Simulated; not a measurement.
Reaction: C3H3N (SMILES C=CC#N) → C3H2N (SMILES C=[C]C#N, doublet) + H (doublet) (the C-H bond breaks)
Each species at its own B3LYP-D3(BJ)/def2-TZVP minimum.

Total energies in hartree. Radicals and triplets start from unrestricted determinants; spin-orbit coupling is neglected. Cores are frozen in correlated methods. No relativity. Where a partner has so few electrons that a lower coupled-cluster level is exact, that level stands in. The restricted determinant of C3H3N (C=CC#N, singlet) is unstable towards broken spin symmetry in at least one set run. The UHF reference of C3H2N (C=[C]C#N, doublet) is spin-contaminated (<S^2> up to 0.63 over the pure value in the sets run).

```tsv
species	HF/cc-pVTZ	CCSD(T)/cc-pVTZ	HF/cc-pVQZ	CCSD(T)/cc-pVQZ	CCSD(T)/cc-pVDZ	CCSDT(Q)/cc-pVDZ
1: C3H3N (SMILES C=CC#N)	-169.82637	-170.53291	-169.83740	-170.58084	-170.37013	-170.37296
2: C3H2N (SMILES C=[C]C#N, doublet)	-169.19202	-169.84974	-169.20274	-169.89633	-169.69226	-169.69780
3: H (doublet)	-0.49981	-0.49981	-0.49995	-0.49995	-0.49928	-0.49928
```

Work out the bond dissociation energy (0 K, harmonic B3LYP-D3(BJ) zero-point energies) in kcal/mol: take Hartree-Fock from cc-pVQZ, extrapolate the CCSD(T) correlation energy as X^-3 (X = 3, 4), and add CCSDT(Q) - CCSD(T) in cc-pVDZ. The further terms named in the bracket sum to -0.01495 hartree. 1 hartree = 627.51 kcal/mol.


Species 1: correlation (64·(-0.74344) - 27·(-0.70654))/37 = -0.77037; step -0.00283; E1 = -169.83740 + (-0.77037) + (-0.00283) = -170.61060
Species 2: correlation (64·(-0.69359) - 27·(-0.65772))/37 = -0.71977; step -0.00554; E2 = -169.20274 + (-0.71977) + (-0.00554) = -169.92805
Species 3: correlation (64·(0.00000) - 27·(0.00000))/37 = 0.00000; step +0.00000; E3 = -0.49995 + (0.00000) + (+0.00000) = -0.49995
-1·E1 +1·E2 +1·E3 -0.01495 = 0.16765 hartree = 105.2 kcal/mol.
